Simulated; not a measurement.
Input for the program: R-BLYP/def2-TZVPPD on H2O (SMILES O) with ghost functions. Files ending in .json are basis or fitting sets from the Basis Set Exchange.

Input:
```yaml
crystal:
  periodic: [false, false, false]
  atoms:
    - {symbol: O, position_ang: [-0.03281218, -0.38616358, 0.22298971]}
    - {symbol: H, position_ang: [0.71613780, 0.20229907, 0.07938891]}
    - {symbol: H, position_ang: [-0.79865345, 0.19173448, 0.30870595]}
basis:
  gaussian:
    orbitals: def2-TZVPPD.json
    ghost_atoms:
      - {symbol: Se, position_ang: [0.48794727, -0.17006333, 3.34786786]}
      - {symbol: H, position_ang: [0.44624067, -1.56909381, 2.91022774]}
      - {symbol: H, position_ang: [0.74637511, -0.55461057, 4.74624586]}
hamiltonian:
  xc: {name: BLYP}
scf: {lower_state_search: off}
```

The log:

```
WARN dft: RAYON_NUM_THREADS=1 ignored (pool sized by the plan → 1); use --threads N
Functional definition: BLYP
these checks for a lower state are left out or cut short: stability, starts, cluster_reference, orbital_swaps, neighbouring_geometries, increment
integrals: 0.06 GiB planned
821 factors; their error is unknown
mean field: 0.48 GiB planned
mean field evaluation 1: about -2074.1796 eV, gradient 6.3e1 eV
mean field evaluation 2: about -2036.3277 eV, gradient 1.5e2 eV
mean field evaluation 4: about -2080.3787 eV, gradient 1.3e0 eV
mean field evaluation 8: about -2080.3778 eV, gradient 1.8e-2 eV
mean field -2080.37779188 eV, -76.4524737209 hartree, gradient 5.3e-6 eV, S^2 0.000000; 0 other end points of the search recorded, 0 dependent functions left out
reference -2080.37805179 eV, -76.4524832725 hartree; 5, 5 occupied and 160, 160 virtual orbitals, 821 factors
Total energy: -2080.37805179 eV, -76.4524832725 hartree
Checks for a lower state left out: stability, starts, cluster_reference, orbital_swaps, neighbouring_geometries, increment
```

The run converged.

Cost: very roughly 1.1 core-seconds.
